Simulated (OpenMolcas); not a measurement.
**doublet AlH+, step by step**

We compute a single-point energy (UHF/6-311G), then the energy (CASSCF(3,3)/6-311G), then a single-point energy (CASPT2(3,3)/6-311G), then a single-point energy (SC-NEVPT2(3,3)/6-311G), then the energy (MRCI(3,3)/6-311G) of doublet AlH+. 

The results are computed with OpenMolcas 26.06.

## 1. The structure to begin with

The species is AlH+ (2 atoms), meant as a doublet with charge +1. As SMILES of the parent species, `[AlH]`. The shape is that of a PBE0-D4/def2-TZVP optimisation. That shape belongs to the parent species and isn't relaxed for this state.

Bond lengths: Al1–H2 1.665 Å.

## 2. The energy at UHF/6-311G (run 1)

step1.inp reads:

```
* AlH Hartree-Fock
>>> EXPORT MOLCAS_PRINT=2

&GATEWAY
 BASLIB=$CurrDir
 COORD
 2
 angstrom
 Al       0.000000       0.000000      -0.025640
 H        0.000000       0.000000       1.639110
 BASIS=6-311G
 GROUP=NoSym

&SEWARD

&SCF
 UHF
 CHARGE=1
 SPIN=2
 SCRAMBLE=0.25
 PRORBITALS=1 1
```

The basis set 6-311G is read from a file made from the Basis Set Exchange's data (not shown).

Launch:

```
$ export MOLCAS_MEM=1860
$ pymolcas step1.inp > step1.log
```

The program printed, cut to the lines that bear on the results:

```text
--- Start Module: gateway ---
[...]
--- Stop Module: gateway /rc=_RC_ALL_IS_WELL_ ---
--- Start Module: seward ---
[...]
      Basis functions           24
--- Stop Module: seward /rc=_RC_ALL_IS_WELL_ ---
--- Start Module: scf ---
[...]
       Convergence after  13 Iterations
[...]
::    Total SCF energy                               -242.1814994501
[...]
      Total spin, S                                     0.5198221166
[...]
      Total electronic charge=   13.000000
      Total            charge=    1.000000
[...]
      Dipole Moment (debye):
      Origin of the operator (angstrom)=    0.0000    0.0000    0.0343
                   X=  8.5271E-06               Y= -2.4529E-05               Z= -4.7865E-01           Total=  4.7865E-01
      Center of Charge (angstrom)
[...]
--- Stop Module: scf /rc=_RC_ALL_IS_WELL_ ---
[...]
```

It took 1.4 s on 1 thread of Arm Neoverse V2, shared host; peak memory 0.37 GiB.

## 3. The energy at CASSCF(3,3)/6-311G (run 2)

step2.inp reads:

```
* AlH CASSCF

&GATEWAY
 BasLib = $CurrDir
 Coord
 2
 angstrom
 Al       0.000000       0.000000      -0.025640
 H        0.000000       0.000000       1.639110
 Basis = 6-311G
 Group = NoSym

&SEWARD

&RASSCF
 FileOrb = $CurrDir/step1.UnaOrb
 Spin = 2
 Nactel = 3 0 0
 Inactive = 5
 Ras2 = 3
 OrbListing = Nothing
 OrbAppear = Compact
```

The basis set 6-311G is read from a file made from the Basis Set Exchange's data (not shown).

Launch:

```
$ export MOLCAS_MEM=1860
$ pymolcas step2.inp > step2.log
```

The program printed, cut to the lines that bear on the results:

```text
--- Start Module: gateway ---
[...]
--- Stop Module: gateway /rc=_RC_ALL_IS_WELL_ ---
--- Start Module: seward ---
[...]
      Basis functions           24
--- Stop Module: seward /rc=_RC_ALL_IS_WELL_ ---
--- Start Module: rasscf ---
[...]
      Number of active orbitals                  3
[...]
      Spin quantum number                      0.5
[...]
      Active orbitals                            3
[...]
      Number of CSFs                             8
[...]
      Number of root(s) required                 1
[...]
      Convergence after  7 iterations
[...]
      printout of CI-coefficients larger than  0.05 for root  1
      energy=    -242.198893
      conf/sym  111     Coeff  Weight
             1  2u0   0.98498 0.97019
             4  udu  -0.11209 0.01256
             5  02u   0.05710 0.00326
             6  uud  -0.06451 0.00416
             8  0u2   0.08851 0.00783
      Natural orbitals and occupation numbers for root  1
      sym 1:   1.959196   1.001528   0.039276
      ************************************************************************************************************************
      *                                                    Final results                                                     *
[...]
::    RASSCF root number  1 Total energy:   -242.19889290
[...]
      Total electronic charge=   13.000000
      Total            charge=    1.000000
[...]
      Dipole Moment (debye):
      Origin of the operator (angstrom)=    0.0000    0.0000    0.0343
                   X=  1.0198E-06               Y= -2.7707E-06               Z= -4.1052E-01           Total=  4.1052E-01
      Center of Charge (angstrom)
[...]
--- Stop Module: rasscf /rc=_RC_ALL_IS_WELL_ ---
[...]
```

Wall time 1.4 s (1 thread of Arm Neoverse V2, shared host); peak memory 0.37 GiB.

## 4. A single-point energy at CASPT2(3,3)/6-311G (run 3)

step3.input reads:

```
&GATEWAY
 BasLib=$CurrDir
 Coord
 2
 angstrom
 Al       0.000000       0.000000      -0.025640
 H        0.000000       0.000000       1.639110
 Basis=6-311G
 Group=NoSym

&SEWARD

&RASSCF
 FileOrb=$CurrDir/step2.RasOrb
 Spin=2
 Nactel=3 0 0
 Inactive=5
 Ras2=3
 OrbListing=Nothing
 OrbAppear=Compact

&CASPT2
 Imaginary=0.1
 Frozen=5
```

The basis set 6-311G is read from a file made from the Basis Set Exchange's data (not shown).

Launch:

```
$ export MOLCAS_MEM=1860
$ pymolcas step3.input > step3.log
```

The program printed, cut to the lines that bear on the results:

```text
--- Start Module: gateway ---
[...]
--- Stop Module: gateway /rc=_RC_ALL_IS_WELL_ ---
[...]
      Basis functions           24
[...]
--- Start Module: rasscf ---
[...]
      Number of active orbitals                  3
[...]
      Spin quantum number                      0.5
[...]
      Active orbitals                            3
[...]
      Number of CSFs                             8
[...]
      Number of root(s) required                 1
[...]
      Convergence after  4 iterations
[...]
      printout of CI-coefficients larger than  0.05 for root  1
      energy=    -242.198893
      conf/sym  111     Coeff  Weight
             1  2u0   0.98498 0.97019
             4  udu  -0.11209 0.01256
             5  02u   0.05710 0.00326
             6  uud  -0.06451 0.00416
             8  0u2   0.08851 0.00783
      Natural orbitals and occupation numbers for root  1
      sym 1:   1.959196   1.001528   0.039276
      ************************************************************************************************************************
      *                                                    Final results                                                     *
[...]
::    RASSCF root number  1 Total energy:   -242.19889290
[...]
      Total electronic charge=   13.000000
      Total            charge=    1.000000
[...]
      Dipole Moment (debye):
      Origin of the operator (angstrom)=    0.0000    0.0000    0.0343
                   X=  1.3195E-06               Y= -3.6744E-06               Z= -4.1052E-01           Total=  4.1052E-01
      Center of Charge (angstrom)
[...]
--- Stop Module: rasscf /rc=_RC_ALL_IS_WELL_ ---
--- Start Module: caspt2 ---
[...]
 ###    WARNING: User changed nr of frozen orbitals.                         ###
 ###############################################################################
[...]
      E2 (Variational):          -0.0087991050
      Total energy:            -242.2076920046
[...]
      Reference weight:           0.99367
[...]
::    CASPT2 Root  1     Total energy:   -242.20769200
[...]
--- Stop Module: caspt2 /rc=_RC_ALL_IS_WELL_ ---
[...]
```

It took 1.5 s on 1 thread of Arm Neoverse V2, shared host; peak memory 0.37 GiB.

## 5. The energy at SC-NEVPT2(3,3)/6-311G (run 4)

step4.inp reads:

```
* AlH NEVPT2
>>> EXPORT MOLCAS_PRINT=2

&GATEWAY
  BasLib = $CurrDir
  Coord
  2
  angstrom
  Al       0.000000       0.000000      -0.025640
  H        0.000000       0.000000       1.639110
  Basis = 6-311G
  Group = NoSym

&SEWARD

&RASSCF
  FileOrb = $CurrDir/step2.RasOrb
  Spin = 2
  Nactel = 3 0 0
  Inactive = 5
  Ras2 = 3
  OrbListing = Nothing
  OrbAppear = Compact

&CASPT2
  SC-NEVPT2
  Frozen = 5
```

The basis set 6-311G is read from a file made from the Basis Set Exchange's data (not shown).

Launch:

```
$ export MOLCAS_MEM=1860
$ pymolcas step4.inp > step4.log
```

The program printed, cut to the lines that bear on the results:

```text
--- Start Module: gateway ---
[...]
--- Stop Module: gateway /rc=_RC_ALL_IS_WELL_ ---
[...]
      Basis functions           24
[...]
--- Start Module: rasscf ---
[...]
      Number of active orbitals                  3
[...]
      Spin quantum number                      0.5
[...]
      Active orbitals                            3
[...]
      Number of CSFs                             8
[...]
      Number of root(s) required                 1
[...]
      Convergence after  4 iterations
[...]
      printout of CI-coefficients larger than  0.05 for root  1
      energy=    -242.198893
      conf/sym  111     Coeff  Weight
             1  2u0   0.98498 0.97019
             4  udu  -0.11209 0.01256
             5  02u   0.05710 0.00326
             6  uud  -0.06451 0.00416
             8  0u2   0.08851 0.00783
      Natural orbitals and occupation numbers for root  1
      sym 1:   1.959196   1.001528   0.039276
      ************************************************************************************************************************
      *                                                    Final results                                                     *
[...]
::    RASSCF root number  1 Total energy:   -242.19889290
[...]
      Total electronic charge=   13.000000
      Total            charge=    1.000000
[...]
      Dipole Moment (debye):
      Origin of the operator (angstrom)=    0.0000    0.0000    0.0343
                   X=  1.3195E-06               Y= -3.6744E-06               Z= -4.1052E-01           Total=  4.1052E-01
      Center of Charge (angstrom)
[...]
--- Stop Module: rasscf /rc=_RC_ALL_IS_WELL_ ---
--- Start Module: caspt2 ---
[...]
 ###    WARNING: User changed nr of frozen orbitals.                         ###
 ###############################################################################
[...]
      E2 (Variational):          -0.0074043702
[...]
      E2 (Variational):          -0.0073210524
      Total energy:            -242.2062139520
[...]
      Reference weight:           0.99579
[...]
::    SC-NEVPT2 Root  1     Total energy:   -242.20621395
[...]
--- Stop Module: caspt2 /rc=_RC_ALL_IS_WELL_ ---
[...]
```

Run time: 1.4 s. Hardware: 1 thread of Arm Neoverse V2, shared host; peak memory 0.37 GiB.

## 6. A single-point energy at MRCI(3,3)/6-311G (run 5)

step5.inp reads:

```
&gateway
baslib = $CurrDir
coord
2
angstrom
Al       0.000000       0.000000      -0.025640
H        0.000000       0.000000       1.639110
basis = 6-311G
group = NoSym
&seward
&rasscf
fileorb = $CurrDir/step2.RasOrb
spin = 2
nactel = 3 0 0
inactive = 5
ras2 = 3
orblisting = Nothing
orbappear = Compact
&motra
lumorb
frozen = 5
&guga
electrons = 3
spin = 2
inactive = 0
active = 3
ciall = 1
&mrci
sdci
```

The basis set 6-311G is read from a file made from the Basis Set Exchange's data (not shown).

Launch:

```
$ export MOLCAS_MEM=1860
$ pymolcas step5.inp > step5.log
```

The program printed, cut to the lines that bear on the results:

```text
--- Start Module: gateway ---
[...]
--- Stop Module: gateway /rc=_RC_ALL_IS_WELL_ ---
[...]
      Basis functions           24
[...]
      Number of active orbitals                  3
[...]
      Spin quantum number                      0.5
[...]
      Active orbitals                            3
[...]
      Number of CSFs                             8
[...]
      Number of root(s) required                 1
[...]
      Convergence after  4 iterations
[...]
      printout of CI-coefficients larger than  0.05 for root  1
      energy=    -242.198893
      conf/sym  111     Coeff  Weight
             1  2u0   0.98498 0.97019
             4  udu  -0.11209 0.01256
             5  02u   0.05710 0.00326
             6  uud  -0.06451 0.00416
             8  0u2   0.08851 0.00783
      Natural orbitals and occupation numbers for root  1
      sym 1:   1.959196   1.001528   0.039276
      ************************************************************************************************************************
      *                                                    Final results                                                     *
[...]
::    RASSCF root number  1 Total energy:   -242.19889290
[...]
      Dipole Moment (debye):
      Origin of the operator (angstrom)=    0.0000    0.0000    0.0343
                   X=  1.3195E-06               Y= -3.6744E-06               Z= -4.1052E-01           Total=  4.1052E-01
      Center of Charge (angstrom)
[...]
      *** WARNING: Default frozen orbitals is overwritten by user input.
      *** Default values:   2
[...]
--- Start Module: guga ---
[...]
--- Stop Module: guga /rc=_RC_ALL_IS_WELL_ ---
--- Start Module: mrci ---
[...]
       (But an ACPF correction will be computed)
       USE THE DEFAULT ACPF G-VALUE GFAC=  0.66666666666666663
[...]
                      CI ENERGY:  -242.21442895
[...]
                ACPF CORRECTION:    -0.00012350
[...]
      Total electronic charge=   13.000000
      Total            charge=    1.000000
[...]
     ACPF CORRECTION:     -0.00012350
[...]
  CI State   1     Total energy:   -242.21442895     QDav:     -0.00037650     QACPF:     -0.00012350
[...]
--- Stop Module: mrci /rc=_RC_ALL_IS_WELL_ ---
[...]
```

Wall time 1.5 s (1 thread of Arm Neoverse V2, shared host); peak memory 0.37 GiB.

## 7. Summary of results

| quantity | value |
| --- | --- |
| run 1, UHF/6-311G: total energy | -242.18150 Eh |
| run 1, UHF/6-311G: HOMO energy (highest over α and β) | -16.95 eV |
| run 1, UHF/6-311G: LUMO energy (lowest over α and β) | -6.63 eV |
| run 1, UHF/6-311G: ⟨S²⟩ | 0.790 |
| run 2, CASSCF(3,3)/6-311G: total energy | -242.19889 Eh |
| run 3, CASPT2(3,3)/6-311G: total energy | -242.20769 Eh |
| run 4, SC-NEVPT2(3,3)/6-311G: total energy | -242.20621 Eh |
| run 5, MRCI(3,3)/6-311G: total energy | -242.21443 Eh |
